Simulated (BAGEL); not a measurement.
**singlet [C2HF2]+, step by step**

We compute the energy (singlet [C2HF2]+, HF/def2-SVP), then the energy (doublet C2HF2, NEVPT2(3,3)/def2-SVP), then a single-point energy (doublet C2HF2, CASPT2(3,3)/def2-SVP) of C2HF2. 

The calculation is run with BAGEL 1.2.2.

### 1 The structure to begin with

The species is [C2HF2]+ (5 atoms), meant as a singlet with charge +1. As SMILES of the parent species, `[CH]=C(F)F`. One bond was lengthened or shortened from a relaxed shape. That shape belongs to the parent species and isn't relaxed for this state.

Bond lengths: C1–C2 1.301 Å, C2–F3 1.313 Å, C2–F4 1.320 Å, C1–H5 0.911 Å. Angles: C1–C2–F3 125.0°, C1–C2–F4 125.4°, F3–C2–F4 109.6°, C2–C1–H5 140.6°.

### 2 A single-point energy at HF/def2-SVP (density fitting with svp-jkfit) (run 1)

Input file calc.json:

```json
{ "bagel": [

{
  "title": "molecule",
  "basis": "svp",
  "df_basis": "svp-jkfit",
  "angstrom": true,
  "geometry": [
    { "atom": "C", "xyz": [      -0.119438,       1.016445,      -0.097155 ] },
    { "atom": "C", "xyz": [       0.072362,      -0.262355,       0.042345 ] },
    { "atom": "F", "xyz": [       0.952562,      -0.807955,       0.850245 ] },
    { "atom": "F", "xyz": [      -0.583838,      -1.209455,      -0.602555 ] },
    { "atom": "H", "xyz": [      -0.636600,       1.604500,      -0.563400 ] }
  ]
},

{
  "title": "hf",
  "charge": 1
},

{
  "title": "print",
  "file": "orbitals.molden",
  "orbitals": true
}

]}
```

On the command line:

```
$ BAGEL_NUM_THREADS=1 BAGEL calc.json > calc.out
```

Output:

```text
* using 1 threads per process

  ===============================================================
  ===============================================================

  *** Geometry ***

  { "atom" : "C", "xyz" : [     -0.225705,      1.920803,     -0.183596 ] },
  { "atom" : "C", "xyz" : [      0.136744,     -0.495779,      0.080020 ] },
  { "atom" : "F", "xyz" : [      1.800081,     -1.526814,      1.606730 ] },
  { "atom" : "F", "xyz" : [     -1.103294,     -2.285539,     -1.138664 ] },
  { "atom" : "H", "xyz" : [     -1.203000,      3.032066,     -1.064672 ] },

  Number of auxiliary basis functions:      322

  Since a DF basis is specified, we compute 2- and 3-index integrals:
    o Being stored without compression. Storage requirement is 0.010 GB

  Number of basis functions:       61
  Number of electrons      :       31

    * METHOD: MOLECULE                             0.08

  *** RHF ***

  === Nuclear Repulsion ===
   110.7313067294

      * DIIS with orbital gradients will be used.

  === RHF iteration (svp) ===
      0       -274.25492963          0.02614566           0.02
      1       -274.36670514          0.01672045           0.02
      2       -274.42896511          0.00202254           0.02
      3       -274.43070832          0.00047129           0.02
      4       -274.43083942          0.00017113           0.02
      5       -274.43085788          0.00006802           0.02
      6       -274.43085985          0.00002650           0.02
      7       -274.43086017          0.00000456           0.02
      8       -274.43086019          0.00000172           0.02
      9       -274.43086019          0.00000068           0.02
     10       -274.43086019          0.00000030           0.02
     11       -274.43086019          0.00000012           0.02
     12       -274.43086019          0.00000003           0.02
     13       -274.43086019          0.00000002           0.02
     14       -274.43086019          0.00000000           0.02
    * SCF iteration converged.

    * Permanent dipole moment:
           (    0.303681,    -2.198206,     0.215466) a.u.

    * METHOD: HF                                   0.32

    * METHOD: PRINT                                0.01

  ===============================================================
```

Run time: 0.54 s. Hardware: 1 thread of Arm Neoverse V1, shared host; peak memory 0.083 GiB.

### 3 Doublet neutral C2HF2: a single-point energy at NEVPT2(3,3)/def2-SVP (density fitting with svp-jkfit) (run 2)

Input file job.json:

```json
{ "bagel" : [

{
  "title" : "molecule",
  "basis" : "svp",
  "df_basis" : "svp-jkfit",
  "angstrom" : true,
  "geometry" : [
    { "atom" : "C", "xyz" : [   -0.119438,    1.016445,   -0.097155 ] },
    { "atom" : "C", "xyz" : [    0.072362,   -0.262355,    0.042345 ] },
    { "atom" : "F", "xyz" : [    0.952562,   -0.807955,    0.850245 ] },
    { "atom" : "F", "xyz" : [   -0.583838,   -1.209455,   -0.602555 ] },
    { "atom" : "H", "xyz" : [   -0.636600,    1.604500,   -0.563400 ] }
  ]
},
{ "title" : "hf", "charge" : 1 },
{ "title" : "casscf", "nstate" : 1, "nact" : 3, "nclosed" : 14, "nspin" : 1, "active" : [8, 16, 18], "maxiter" : 200, "natocc" : true },
{
  "title" : "nevpt2",
  "nstate" : 1,
  "nact" : 3,
  "nclosed" : 14,
  "nspin" : 1,
  "active" : [8, 16, 18],
  "maxiter" : 200,
  "natocc" : true,
  "ncore" : 4
},
{ "title" : "print", "file" : "orbitals.molden", "orbitals" : true }

]}
```

On the command line:

```
$ BAGEL_NUM_THREADS=1 BAGEL job.json > job.out
```

Output:

```text
* using 1 threads per process

  ===============================================================
  ===============================================================

  *** Geometry ***

  { "atom" : "C", "xyz" : [     -0.225705,      1.920803,     -0.183596 ] },
  { "atom" : "C", "xyz" : [      0.136744,     -0.495779,      0.080020 ] },
  { "atom" : "F", "xyz" : [      1.800081,     -1.526814,      1.606730 ] },
  { "atom" : "F", "xyz" : [     -1.103294,     -2.285539,     -1.138664 ] },
  { "atom" : "H", "xyz" : [     -1.203000,      3.032066,     -1.064672 ] },

  Number of auxiliary basis functions:      322

  Since a DF basis is specified, we compute 2- and 3-index integrals:
    o Being stored without compression. Storage requirement is 0.010 GB

  Number of basis functions:       61
  Number of electrons      :       31

    * METHOD: MOLECULE                             0.09

  *** RHF ***

  === Nuclear Repulsion ===
   110.7313067294

      * DIIS with orbital gradients will be used.

  === RHF iteration (svp) ===
      0       -274.25492963          0.02614566           0.02
      1       -274.36670514          0.01672045           0.02
      2       -274.42896511          0.00202254           0.02
      3       -274.43070832          0.00047129           0.02
      4       -274.43083942          0.00017113           0.02
      5       -274.43085788          0.00006802           0.02
      6       -274.43085985          0.00002650           0.02
      7       -274.43086017          0.00000456           0.02
      8       -274.43086019          0.00000172           0.02
      9       -274.43086019          0.00000068           0.02
     10       -274.43086019          0.00000030           0.02
     11       -274.43086019          0.00000012           0.02
     12       -274.43086019          0.00000003           0.02
     13       -274.43086019          0.00000002           0.02
     14       -274.43086019          0.00000000           0.02
    * SCF iteration converged.

    * Permanent dipole moment:
           (    0.303681,    -2.198206,     0.215466) a.u.

    * METHOD: HF                                   0.37

  ---------------------------
      CASSCF calculation
  ---------------------------

    ==== Active orbitals : =====
         Orbital 8
         Orbital 16
         Orbital 18
    ============================

    * nstate   :      1
    * nclosed  :     14
    * nact     :      3
    * nvirt    :     44
  === CASSCF iteration (svp) ===

    * Using the second-order algorithm

      0  0      -274.77872648     2.66e-02      0.01

      1  0      -274.83543843     1.29e-03      0.14

      2  0      -274.84352629     9.43e-04      0.12

      3  0      -274.84656570     3.30e-04      0.13

      4  0      -274.84668433     3.18e-05      0.13

      5  0      -274.84668772     1.07e-05      0.13

      6  0      -274.84668799     4.00e-06      0.13

      7  0      -274.84668801     1.43e-06      0.13

      8  0      -274.84668801     4.92e-07      0.14

      9  0      -274.84668801     1.66e-07      0.14

     10  0      -274.84668801     5.54e-08      0.13

     11  0      -274.84668801     1.83e-08      0.13

     12  0      -274.84668801     6.05e-09      0.11

    * Second-order optimization converged. *

     guess   0:   closed 1..                  open .1.

  === FCI iteration ===

      0  0      -274.83524945     5.44e-02      0.00
      1  0      -274.84665739     2.04e-03      0.00
      2  0      -274.84668769     2.10e-04      0.00
      3  0      -274.84668801     1.12e-05      0.00
      4  0      -274.84668801     5.85e-07      0.00
      5  0      -274.84668801     4.28e-08      0.00
      6  0      -274.84668801     1.45e-10      0.00
      7  0 *    -274.84668801     1.02e-15      0.00

     * ci vector, state   0, <S^2> = 0.7500
       2a.    -0.9974265830
       .a2    -0.0643747780

    * METHOD: CASSCF                               1.61

    * freezing 4 orbitals

  === DF-NEVPT2 calculation ===

    * 3-index integral transformation done
    * assembly done

      NEVPT2 correlation energy:   -0.5793907913      0.09

          (+0)     -0.5002497927
          (+0)'    -0.0129893088
          (+1)     -0.0100263295
          (+1)'    -0.0002204326
          (+2)     -0.0001830222
          (-1)     -0.0356568401
          (-1)'    -0.0055199049
          (-2)     -0.0145451605

      NEVPT2 total energy:       -275.4260788052

    * METHOD: NEVPT2                               0.14

    * METHOD: PRINT                                0.01

  ===============================================================
```

Wall time 2.3 s (1 thread of Arm Neoverse V1, shared host); peak memory 0.14 GiB.

### 4 Doublet neutral C2HF2: the energy at CASPT2(3,3)/def2-SVP (density fitting with svp-jkfit) (run 3)

Input file input.json:

```json
{ "bagel" : [

{
  "title" : "molecule",
  "basis" : "svp",
  "df_basis" : "svp-jkfit",
  "angstrom" : true,
  "geometry" : [
    { "atom" : "C", "xyz" : [      -0.119438,       1.016445,      -0.097155 ] },
    { "atom" : "C", "xyz" : [       0.072362,      -0.262355,       0.042345 ] },
    { "atom" : "F", "xyz" : [       0.952562,      -0.807955,       0.850245 ] },
    { "atom" : "F", "xyz" : [      -0.583838,      -1.209455,      -0.602555 ] },
    { "atom" : "H", "xyz" : [      -0.636600,       1.604500,      -0.563400 ] }
  ]
},

{
  "title" : "hf",
  "charge" : 1
},

{
  "title" : "casscf",
  "nstate" : 1,
  "nact" : 3,
  "nclosed" : 14,
  "nspin" : 1,
  "active" : [8, 16, 18],
  "maxiter" : 200,
  "natocc" : true
},

{
  "title" : "print",
  "file" : "orbitals.molden",
  "orbitals" : true
},

{
  "title" : "smith",
  "method" : "caspt2",
  "ms" : true,
  "xms" : true,
  "sssr" : true,
  "shift" : 0.2,
  "shift_imag" : true,
  "ncore" : 4
}

]}
```

On the command line:

```
$ BAGEL_NUM_THREADS=1 BAGEL input.json > input.out
```

Output:

```text
* using 1 threads per process

  ===============================================================
  ===============================================================

  *** Geometry ***

  { "atom" : "C", "xyz" : [     -0.225705,      1.920803,     -0.183596 ] },
  { "atom" : "C", "xyz" : [      0.136744,     -0.495779,      0.080020 ] },
  { "atom" : "F", "xyz" : [      1.800081,     -1.526814,      1.606730 ] },
  { "atom" : "F", "xyz" : [     -1.103294,     -2.285539,     -1.138664 ] },
  { "atom" : "H", "xyz" : [     -1.203000,      3.032066,     -1.064672 ] },

  Number of auxiliary basis functions:      322

  Since a DF basis is specified, we compute 2- and 3-index integrals:
    o Being stored without compression. Storage requirement is 0.010 GB

  Number of basis functions:       61
  Number of electrons      :       31

    * METHOD: MOLECULE                             0.09

  *** RHF ***

  === Nuclear Repulsion ===
   110.7313067294

      * DIIS with orbital gradients will be used.

  === RHF iteration (svp) ===
      0       -274.25492963          0.02614566           0.02
      1       -274.36670514          0.01672045           0.02
      2       -274.42896511          0.00202254           0.02
      3       -274.43070832          0.00047129           0.02
      4       -274.43083942          0.00017113           0.02
      5       -274.43085788          0.00006802           0.02
      6       -274.43085985          0.00002650           0.02
      7       -274.43086017          0.00000456           0.02
      8       -274.43086019          0.00000172           0.02
      9       -274.43086019          0.00000068           0.02
     10       -274.43086019          0.00000030           0.02
     11       -274.43086019          0.00000012           0.02
     12       -274.43086019          0.00000003           0.02
     13       -274.43086019          0.00000002           0.02
     14       -274.43086019          0.00000000           0.02
    * SCF iteration converged.

    * Permanent dipole moment:
           (    0.303681,    -2.198206,     0.215466) a.u.

    * METHOD: HF                                   0.37

  ---------------------------
      CASSCF calculation
  ---------------------------

    ==== Active orbitals : =====
         Orbital 8
         Orbital 16
         Orbital 18
    ============================

    * nstate   :      1
    * nclosed  :     14
    * nact     :      3
    * nvirt    :     44
  === CASSCF iteration (svp) ===

    * Using the second-order algorithm

      0  0      -274.77872648     2.66e-02      0.01

      1  0      -274.83543843     1.29e-03      0.14

      2  0      -274.84352629     9.43e-04      0.12

      3  0      -274.84656570     3.30e-04      0.13

      4  0      -274.84668433     3.18e-05      0.14

      5  0      -274.84668772     1.07e-05      0.13

      6  0      -274.84668799     4.00e-06      0.13

      7  0      -274.84668801     1.43e-06      0.13

      8  0      -274.84668801     4.92e-07      0.12

      9  0      -274.84668801     1.66e-07      0.13

     10  0      -274.84668801     5.54e-08      0.12

     11  0      -274.84668801     1.83e-08      0.12

     12  0      -274.84668801     6.05e-09      0.11

    * Second-order optimization converged. *

     guess   0:   closed 1..                  open .1.

  === FCI iteration ===

      0  0      -274.83524945     5.44e-02      0.00
      1  0      -274.84665739     2.04e-03      0.00
      2  0      -274.84668769     2.10e-04      0.00
      3  0      -274.84668801     1.12e-05      0.00
      4  0      -274.84668801     5.85e-07      0.00
      5  0      -274.84668801     4.28e-08      0.00
      6  0      -274.84668801     1.45e-10      0.00
      7  0 *    -274.84668801     1.02e-15      0.00

     * ci vector, state   0, <S^2> = 0.7500
       2a.    -0.9974265830
       .a2    -0.0643747780

    * METHOD: CASSCF                               1.58

    * METHOD: PRINT                                0.01

  === SMITH program ===

    * freezing 4 orbitals

    * Approximate memory requirement for SMITH calulation per MPI process:
      o Storage requirement for T-amplitude, lambda, and residual is 0.01 GB
      o Storage requirement for MO integrals is 0.00 GB
    * Calculating and saving rdm4f

    * Zeroth order energy : state  0       -1.7829244751

    * CASPT2 iteration is performed using orthogonal basis

      -------------------------------------------  CASPT2 iteration  ---------------------------------------------------
       #      aibj      arbs      arbi      airj      risj      airs      arst      rist         Etot      error   time
      ------------------------------------------------------------------------------------------------------------------

       0  -0.50000  -0.01772  -0.03870  -0.01177  -0.00029  -0.01225  -0.00539  -0.00024   -0.5863660  0.0022060   0.05
       1  -0.50028  -0.01777  -0.03883  -0.01192  -0.00032  -0.01255  -0.00553  -0.00025   -0.5874495  0.0004094   0.04
       2  -0.50030  -0.01778  -0.03884  -0.01192  -0.00032  -0.01255  -0.00553  -0.00025   -0.5874954  0.0000740   0.04
       3  -0.50030  -0.01777  -0.03885  -0.01192  -0.00032  -0.01255  -0.00553  -0.00025   -0.5874968  0.0000159   0.04
       4  -0.50030  -0.01777  -0.03885  -0.01192  -0.00032  -0.01255  -0.00553  -0.00025   -0.5874968  0.0000043   0.04
       5  -0.50030  -0.01777  -0.03885  -0.01192  -0.00032  -0.01255  -0.00553  -0.00025   -0.5874968  0.0000009   0.04

      ------------------------------------------------------------------------------------------------------------------

    * CASPT2 energy : state  0     -275.4362434218
        w/o shift correction       -275.4341848629
        reference weight              0.8678988519

    * METHOD: SMITH                                0.36

  ===============================================================
```

It took 2.5 s on 1 thread of Arm Neoverse V1, shared host; peak memory 0.14 GiB.

### 5 Results

| quantity | value |
| --- | --- |
| run 1, HF/def2-SVP: total energy | -274.43086 Eh |
| run 1, HF/def2-SVP: HOMO energy | -20.66 eV |
| run 1, HF/def2-SVP: LUMO energy | -9.37 eV |
| run 1, HF/def2-SVP: HOMO–LUMO gap | 11.29 eV |
| doublet neutral C2HF2, run 2: total energy | -275.42608 Eh |
| doublet neutral C2HF2, run 3: total energy | -275.43624 Eh |
